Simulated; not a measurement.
Relaxed structures of C3H2S, singlet (PBE0-D4/def2-TZVP; forces vanish, vibrations not checked; lower isomers may exist, and structures with a doubtful reference or unclear bonds are left out; Å). Computed with an electronic-structure code (basis: def2-TZVPP); correlated methods freeze the cores.

(1) Rank them by CCSD(T) energy, lowest first, and give each one's height above the lowest. Links in brackets join atoms within 1.22 times the sum of their covalent radii (1.1 for two metals). (An estimate is asked for; the value comes from the calculation.)
A.
C₃H₂S (C=C=C=S)
```
6
angstrom
S -1.5299 1.8618 1.4235
C -0.8443 0.7552 0.5563
C -0.2887 -0.1416 -0.1464
C 0.2868 -1.0707 -0.8747
H 1.2425 -1.5082 -0.5921
H -0.1678 -1.4419 -1.7911
```
B.
C₃H₂S (SC1=C=C1)
```
6
angstrom
S 1.9009 0.7693 1.0959
C -0.8771 0.5092 0.1113
C 0.5227 0.2793 0.2640
C -0.1690 -0.4478 -0.6114
H 2.7790 -0.0773 0.5234
H -0.1795 -1.2285 -1.3570
```
C.
C₃H₂S (S=c1cc1)
```
6
angstrom
S -1.8340 1.1426 0.9742
C -0.5863 0.3651 0.3113
C 0.7880 0.0326 0.2465
C -0.0253 -0.5077 -0.6515
H 1.7950 0.1252 0.6262
H -0.1374 -1.1579 -1.5067
```

The T1 diagnostic stays at or below 0.019. The restricted Hartree–Fock reference is unstable towards an unrestricted one at one or more of these structures.

## Answers

(1) Computed: A (0.0 kJ/mol), C (40.2 kJ/mol), B (152.2 kJ/mol). Heights count from the lowest.

For scale, one of the runs: CCSD(T)/def2-TZVPP, 163 basis functions, launched by `dft run in.yaml --threads 2 --pin off --events-out ev --progress --plain --max-ram 4352MiB`. Time: 24 s of wall clock on 2 CPU threads of an Intel Xeon Platinum 8259CL; the host was shared. Peak host memory: 1.2 GiB.
